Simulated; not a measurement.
Input (CCSD(T,core; 1s of Na to Cl frozen)/cc-pwCVTZ):
A basis named .json is the Basis Set Exchange file of that set.

Input:
```yaml
crystal:
  periodic: [false, false, false]
  atoms:
    - {symbol: C, position_ang: [0.01118773, 0.75889942, -0.01238914]}
    - {symbol: C, position_ang: [1.30488840, 1.02329449, 0.00343307]}
    - {symbol: Cl, position_ang: [-0.63700773, -0.85323169, 0.00417952]}
    - {symbol: H, position_ang: [-0.75905041, 1.51625302, -0.03695357]}
    - {symbol: H, position_ang: [2.05291747, 0.24314247, 0.02802818]}
    - {symbol: H, position_ang: [1.63880765, 2.05237986, -0.00839007]}
basis:
  gaussian:
    orbitals: cc-pwCVTZ.json
magnetization: {spin_polarized: false}
correlation: {method: ccsd_t, frozen_orbitals: {C: 0, Cl: 1, H: 0}}
```

End of the output:

```
integrals: 0.67 GiB planned
1090 factors; integrals over basis functions are off by at most 8.6e-4 eV
mean field: 0.57 GiB planned
mean field evaluation 1: about -14611.0001 eV, gradient 2.4e1 eV
mean field evaluation 2: about -14611.0023 eV, gradient 2.4e1 eV
mean field evaluation 4: about -14612.5679 eV, gradient 2.8e0 eV
mean field evaluation 8: about -14612.6045 eV, gradient 7.3e-4 eV
mean field evaluation 16: about -14612.6032 eV, gradient 3.0e-1 eV
mean field -14612.60446263 eV, -537.0033092224 hartree, gradient 3.3e-6 eV, S^2 0.000000; 0 other end points of the search recorded, 0 dependent functions left out
1 core orbitals not correlated
reference -14612.60446263 eV, -537.0033092224 hartree; 15, 15 occupied and 171, 171 virtual orbitals, 1090 factors
second order -24.23128204 eV of doubles, -0.00000000 eV of singles
coupled cluster: 1.53 GiB planned
cycle   1  -24.61298791 eV  change   -3.8e-1 eV  update   8.1e-2
cycle   2  -25.03312145 eV  change   -4.2e-1 eV  update   2.5e-2
cycle   3  -25.11160482 eV  change   -7.8e-2 eV  update   1.2e-2
cycle   4  -25.10361192 eV  change    8.0e-3 eV  update   3.1e-3
cycle   5  -25.10393418 eV  change   -3.2e-4 eV  update   1.3e-3
cycle   6  -25.10466520 eV  change   -7.3e-4 eV  update   2.6e-4
cycle   7  -25.10465307 eV  change    1.2e-5 eV  update   1.2e-4
cycle   8  -25.10459560 eV  change    5.7e-5 eV  update   3.9e-5
cycle   9  -25.10460207 eV  change   -6.5e-6 eV  update   1.8e-5
perturbative correction -0.79147392 eV, -0.0290861300 hartree
Total energy: -14638.50053861 eV, -537.9549724620 hartree
```
